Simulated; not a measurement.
Input file:

```yaml
crystal:
  periodic: [false, false, false]
  atoms:
    - {symbol: N, position_ang: [0.079136, -0.747467, 0.660925]}
    - {symbol: B, position_ang: [-0.085739, 0.494675, 1.184905]}
    - {symbol: Si, position_ang: [-0.009118, 0.139987, -0.860625]}
    - {symbol: H, position_ang: [0.073990, 1.180644, 2.087116]}
basis:
  gaussian: {orbitals: 6-31G}
magnetization: {spin_polarized: false, initial_magnetization: 3}
hamiltonian: {xc: {name: r2SCAN}}
correlation: {method: ccsd, electrons: valence}
scf: {lower_state_search: full}
```

```sh
$ dft run in.yaml --threads 1 --pin off --events-out ev --progress --plain --max-ram 2393MiB
```

Log:

```
430 factors; integrals over basis functions are off by at most 2.1e-4 eV
mean field evaluation 1: about -10041.8645 eV, gradient 5.4e1 eV
mean field evaluation 2: about -10041.8569 eV, gradient 5.4e1 eV
mean field evaluation 4: about -10048.2706 eV, gradient 2.9e1 eV
mean field evaluation 8: about -10051.4191 eV, gradient 9.5e-1 eV
mean field evaluation 16: about -10051.4206 eV, gradient 5.7e-4 eV
mean field evaluation 32: about -10033.6275 eV, gradient 1.0e1 eV
mean field evaluation 64: about -9974.7368 eV, gradient 1.2e2 eV
mean field evaluation 96: about -9901.1126 eV, gradient 2.1e2 eV
mean field evaluation 128: about -10051.4205 eV, gradient 1.2e-1 eV
mean field evaluation 160: about -10051.4206 eV, gradient 2.1e-6 eV
mean field evaluation 192: about -10051.4181 eV, gradient 3.9e-1 eV
mean field evaluation 224: about -10051.4206 eV, gradient 4.1e-5 eV
mean field -10051.42063918 eV, -369.3828953921 hartree, gradient 1.6e-6 eV, S^2 3.750000; 7 other end points of the search recorded, 0 dependent functions left out
mean field evaluation 256: about -10025.1328 eV, gradient 1.3e0 eV
7 core orbitals not correlated: weight in the atoms' cores, before any rotation towards them, 1.000 or more for the frozen orbitals, at most 0.000 for the correlated occupied ones
reference -10024.58662562 eV, -368.3967635828 hartree; 8, 5 occupied and 18, 21 virtual orbitals, 430 factors
second order -5.83991008 eV of doubles, -0.35884448 eV of singles
cycle   1  -5.71801074 eV  change    4.7e-1 eV  update   1.1e-1
cycle   2  -6.04211872 eV  change   -3.2e-1 eV  update   3.6e-2
cycle   3  -6.13123546 eV  change   -8.9e-2 eV  update   1.7e-2
cycle   4  -6.13519801 eV  change   -4.0e-3 eV  update   5.8e-3
cycle   5  -6.13832892 eV  change   -3.1e-3 eV  update   2.9e-3
cycle   6  -6.13732859 eV  change    1.0e-3 eV  update   1.0e-3
cycle   7  -6.13749892 eV  change   -1.7e-4 eV  update   4.2e-4
cycle   8  -6.13771798 eV  change   -2.2e-4 eV  update   1.9e-4
cycle   9  -6.13764187 eV  change    7.6e-5 eV  update   8.1e-5
cycle  10  -6.13767047 eV  change   -2.9e-5 eV  update   3.8e-5
cycle  11  -6.13767840 eV  change   -7.9e-6 eV  update   2.1e-5
cycle  12  -6.13767030 eV  change    8.1e-6 eV  update   1.3e-5
Total energy: -10030.72429593 eV, -368.6223188062 hartree
```

Ran on 1 thread of Arm Neoverse V2, shared host: 12 s wall, 0.17 GiB peak host memory.
